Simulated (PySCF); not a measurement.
## Checking a proposed structure

A compound C$_{5}$H$_{6}$O gives the data below (simulated from a calculation) and was assigned the structure `Cc1ccco1`.

$^{13}$C{$^{1}$H} NMR (computed): δ 149.4 (CH), 145.5 (CH), 128.4 (C), 118.2 (CH), 12.6 (CH3).

$^{1}$H NMR (400 MHz, computed): δ 7.51 (m, 1H), 7.35 (m, 1H), 6.50 (m, 1H), 2.13 (s, 3H).

Non-relativistic, one conformer, gas phase, equivalent nuclei averaged. B97-2/pcSseg-2 with gauge-including orbitals; PBE0-D3(BJ)/def2-TZVP geometry; PySCF 2.14.

References, each an isolated molecule treated in the same way: TMS for $^{1}$H (σ = 31.64 ppm), $^{13}$C (σ = 185.38 ppm).

Question: Compare with the shifts computed for the proposed structure, pairing carbons in order of shift.

Answer: Mapped SMILES: `[CH3:1][c:2]1[cH:3][cH:4][cH:5][o:6]1`. Hydrogens are named by the atom that carries them.

| atom | computed for proposal | given list | difference |
| --- | --- | --- | --- |
| C2 | 159.7 | 149.4 | +10.3 |
| C5 | 147.3 | 145.5 | +1.8 |
| C4 | 116.5 | 128.4 | -11.9 |
| C3 | 112.3 | 118.2 | -5.9 |
| C1 | 16.1 | 12.6 | +3.5 |

The rms difference is 7.7 ppm and the largest -11.9 ppm at C4 (aromatic CH). The carbon types in order of shift don't match either: C, CH, CH, CH, CH3 for the proposal against CH, CH, C, CH, CH3 in the data. The proposal doesn't fit.

Question: Which isomer fits?

Answer: `Cc1ccoc1`.

Carbon types of the structure: 1 × C, 3 × CH, 1 × CH3, which accounts for all hydrogens. δC 149.4, 145.5: aromatic CH next to the ring oxygen. δC 128.4: substituted aromatic carbon. δC 118.2: aromatic CH. δH 2.13: hydrogen on a methyl carbon on an aromatic ring; benzylic-type position, deshielded by the ring.

This is the structure that produced the data.

Shifts are as computed. Against solution values, carbons near 30 ppm lie about +3 ppm off and those near 130 ppm about +7 ppm. Of 1211 compounds with measured shifts, 218 miss one by over three times the rms of a fit or turn the order of signals round; such compounds aren't used in these exercises. No couplings were computed; multiplicities are counted from neighbouring protons, with m where these are inequivalent, close in shift, in a saturated or five-membered ring or joined by F or P, and br s for small geminal =CH2 splittings.

Timing: of two timed runs behind this (B97-2/pcSseg-2 NMR shielding; inputs of 12 atoms), the shorter took 25 s of wall time and the longer 32 s, on one thread of AMD EPYC 9R45 or Arm Neoverse V1. The hosts were shared with other jobs, which can slow a run.
